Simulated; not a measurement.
Rock-salt YN, treated with LC-ωPBE (plane waves, PAW).

Numerical settings: plane-wave cutoff 520 eV, 10×10×10 k mesh, scalar-relativistic PAW data made under PBE.

Cell (relaxed at this level):

```cif
data_NY
_chemical_formula_sum 'Y1 N1'
_space_group_name_H-M_alt 'P 1'
_space_group_IT_number 1
_cell_length_a 3.44858
_cell_length_b 3.44858
_cell_length_c 3.44858
_cell_angle_alpha 60.000
_cell_angle_beta 60.000
_cell_angle_gamma 60.000
loop_
_space_group_symop_operation_xyz
  'x, y, z'
loop_
_atom_site_label
_atom_site_type_symbol
_atom_site_fract_x
_atom_site_fract_y
_atom_site_fract_z
_atom_site_occupancy
Y1 Y 0.00000 0.00000 0.00000 1
N1 N 0.50000 0.50000 0.50000 1
```

### Question
Give the computed Voigt–Reuss–Hill bulk modulus, Poisson ratio, polycrystal shear modulus (Hill average), elastic constant C44, elastic constant C12 and elastic constant C11.

### Answer

- Voigt–Reuss–Hill bulk modulus: 181 GPa
- Poisson ratio: 0.194
- polycrystal shear modulus (Hill average): 139 GPa
- elastic constant C44: 145 GPa
- elastic constant C12: 93.8 GPa
- elastic constant C11: 355 GPa

Note: the run passed through a metallic state, so it can have ended on another state than the lowest.

Elastic constants are with the ions relaxed.

Computed values are for the static lattice.

Cost on a shared machine: about 40 core-minutes (a rough figure).
